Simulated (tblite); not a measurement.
C4H3S2 (doublet state).
SMILES with atom numbers: `[SH:1][c:2]1[cH:3][cH:4][c:5][s:6]1` (hydrogens: H7 on S1; H8 on C3; H9 on C4)

Cartesian coordinates in Å at the GFN2-xTB level; atoms count from 1:
```xyz
9
C4H3S2 angstrom
S      2.3860   -0.1565   -0.4473
C      0.7130    0.0887   -0.0071
C     -0.3624   -0.5660   -0.5342
C     -1.5968   -0.0689   -0.0372
C     -1.4077    1.0170    0.7384
S      0.2151    1.3938    1.0555
H      2.8986    0.1555    0.7443
H     -0.2799   -1.3768   -1.2357
H     -2.5524   -0.4807   -0.3020
```

Calculated harmonic vibrations of the isolated species, GFN2-xTB (tblite), most abundant isotopes, no scaling. Against measured fundamentals such values can be off by several per cent, at times by over 20. Modes of hydrogen on sulfur can be 10 to 20 % off. One conformer, not necessarily the lowest. Open shells enter through the occupations alone, without spin polarisation, and single modes of such species can be off by tens of per cent.

Harmonic wavenumbers (cm⁻¹): 154.8, 193.1, 220.0, 383.9, 414.3, 464.3, 613.6, 655.4, 770.1, 820.1, 832.7, 856.8, 936.1, 1064.2, 1141.1, 1256.4, 1369.5, 1520.1, 2405.6, 3124.2, 3144.7.

A = 5263, B = 1960, C = 1433 MHz; mass 114.968 u (most abundant isotopes); point group C1, symmetry number 1; spin multiplicity 2.

Q: Zero-point energy?

A: Half the sum of the wavenumbers: 11170 cm⁻¹ = 31.94 kcal/mol.

Q: Entropy at 350 K, 1 bar (ideal gas, RRHO, classical rotation)?

A: Translation 40.96, rotation 27.96, vibration 14.04, spin (R ln 2) 1.38: S = 84.3 cal/(mol K).

Q: And Cp and H(350 K) − H(0)?

A: Cp = 26.19 cal/(mol K), of which vibrations give 18.24 (their classical limit is 21 R = 41.7); H(350 K) − H(0) = 5.74 kcal/mol without the zero-point energy, 2.96 from vibrations.

Q: Which modes carry the vibrational entropy at 350 K?

A: 154.8 cm⁻¹: 2.92; 193.1 cm⁻¹: 2.50; 220.0 cm⁻¹: 2.25; 383.9 cm⁻¹: 1.27; 414.3 cm⁻¹: 1.15; 464.3 cm⁻¹: 0.98 cal/(mol K); the other 15 give 2.97 together.

Q: How do the functions run with temperature in this model?

A: 
```
 T (K)  S (cal/(mol K))  Cp (cal/(mol K))  H − H(0) (kcal/mol)  G − H(0) (kcal/mol)  ln q(vib)
    50             55.0               8.8                 0.41                -2.35       0.02
   100             62.1              11.9                 0.92                -5.28       0.23
298.15             80.3              23.6                 4.45               -19.51       2.20
373.15             86.0              27.3                 6.36               -25.75       3.10
   500             94.7              32.1                10.14               -37.23       4.67
   750            109.0              38.0                18.98               -62.76       7.69
  1000            120.4              41.4                28.95               -91.49      10.47
```

q(vib) and H(0) count from the zero-point level.

Q: What must be added to the electronic energy to get the Gibbs energy at 350 K and 1 bar?

A: ZPE + [H(350 K) − H(0)] − T·S = 31.94 + 5.74 − 29.52 = 8.16 kcal/mol.

Hindered rotation and anharmonicity are outside this model. Other conformers, if any are populated, would add a mixing term that is left out. The structure is chiral; the term R ln 2 for an equal mix with its mirror image is left out.

Time and hardware: the GFN2-xTB harmonic vibrations run behind this (9 atoms in its input) needed 0.22 s on one thread of Arm Neoverse V1. The host was shared, so the time is rough.
